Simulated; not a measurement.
Diamond-structure Si was calculated with HSE06 (PAW).

An unreconstructed slab of the (110) face, relaxed with r²SCAN and not with HSE06, keeps the two top atoms of each face at equal height (buckling, which can lower the energy, was left out). It has 16 atoms, two equal faces of 20.958 Å² each and an energy of -10175.3610 eV. A bulk cell of 4 atoms with the same orientation and in-plane k mesh has -2545.1497 eV. Energies are extrapolated to zero smearing.

Run with plane-wave cutoff 500 eV, 4×6×1 k mesh (along the axes of the cell as run), gaussian smearing 0.02 eV, scalar-relativistic PAW data made under PBE.

Worked out: γ = (E_slab − N E_bulk per atom)/2A = [-10175.3610 − 16 × (-2545.1497/4)]/(2 × 20.958) = 0.1250 eV/Å². With 16.022 J/m² per eV/Å² this is 2.00 J/m², or 2.62 eV per surface cell and face.

Note: the run warned that its exchange threshold was loose for the stress.

The program is an electronic-structure code.
